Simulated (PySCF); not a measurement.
The same groups moved round the core (propene methyl). All species are isolated molecules in the gas phase. One relaxed conformer stands for each flexible species; it need not be the lowest. Strings in code marks are SMILES.

The HOMO–LUMO gap from two functionals at the same geometries (PBE0-D3(BJ)/def2-TZVP), both in PySCF: PBE-D3(BJ)/def2-TZVP and B3LYP-D3(BJ)/def2-TZVP. B3LYP has the VWN-RPA correlation part, as in Gaussian. 

| species | PBE-D3(BJ)/def2-TZVP (eV) |
|---|---|
| `C=C(C)C` | 5.46 |
| `C=CCC` (C–C–C–C torsion 120°) | 5.60 |
| `C(=C\C)/C` | 5.48 |

Question: What does B3LYP-D3(BJ)/def2-TZVP give for each?

Answer: 
- `C=C(C)C`: 7.14
- `C=CCC` (C–C–C–C torsion 120°): 7.29
- `C(=C\C)/C`: 7.19
Over these rows, drawn at random from the members with no instability flagged (it was tested for open shells, ions and some series alone), PBE minus B3LYP-D3(BJ): mean -1.69 eV, from -1.71 eV to -1.68 eV.
